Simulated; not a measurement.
## CH4BF, SMILES BCF: a rigid torsion scan, step by step

Computed with the program's Python interface.

Notebook, run cell by cell (the value of a cell's last expression is shown):

In [1]:
```python
import warnings

import dft as az
from ase import Atoms
```

In [2]:
```python
warnings.simplefilter('ignore', az.DeckWarning)
```

In [3]:
```python
atoms = Atoms(['B', 'C', 'F', 'H', 'H', 'H', 'H'], positions=[
    (-0.6929, 0.0886, -0.5111),
    (0.5512, -0.0544, 0.3719),
    (0.5694, -1.3407, 0.8503),
    (-1.4177, -0.7546, -0.6857),
    (-0.9576, 1.1683, -1.0525),
    (0.5236, 0.6802, 1.2183),
    (1.4853, 0.1447, -0.237),
])
```

In [4]:
```python
first = (
    az.Crystal.molecule_from_ase(atoms).calculation()
    .basis(gaussian='def2-SVP')
    .functional('pbe0', dispersion='d4')
    .relax(force_tolerance=0.02, max_steps=80)
)
atoms.positions = first.run(threads=1, pin='off').report['positions_ang']
```

In [5]:
```python
start = atoms.get_dihedral(2, 1, 0, 3)
energies = {}
for turn in range(0, 360, 40):
    turned = atoms.copy()
    turned.set_dihedral(2, 1, 0, 3, start + turn, indices=[0, 3, 4])
    setup = (
        az.Crystal.molecule_from_ase(turned).calculation()
        .basis(gaussian='def2-SVP')
        .functional('pbe0', dispersion='d4')
    )
    energies[round((start + turn) % 360)] = setup.run(threads=1, pin='off').report['free_energy_ev']
floor = min(energies.values())
print('dihedral F2-C1-B0-H3 (deg)   E - E(min) (eV)')
for angle, e in sorted(energies.items()):
    print(f'{angle:8d} {(e - floor):14.3f}  ' + '#' * int(30 * (e - floor) / max(max(energies.values()) - floor, 1e-9)))
```
```text
dihedral F2-C1-B0-H3 (deg)   E - E(min) (eV)
      40          0.183  ############
      80          0.457  #############################
     120          0.342  ######################
     160          0.063  ####
     200          0.063  ####
     240          0.341  ######################
     280          0.457  ##############################
     320          0.183  ############
     360          0.000
```


The scan is rigid and the energies are electronic, in a modest basis. With rigid groups the curve can differ much from the relaxed path, the start wasn't checked as a minimum of this torsion, and equivalent turns needn't return to the same energy. Hardware and time: 24 s on 1 thread of Intel(R) Xeon(R) Platinum 8259CL CPU @ 2.50GHz (Skylake/Cascade Lake), on a shared host, peak memory 0.21 GiB.
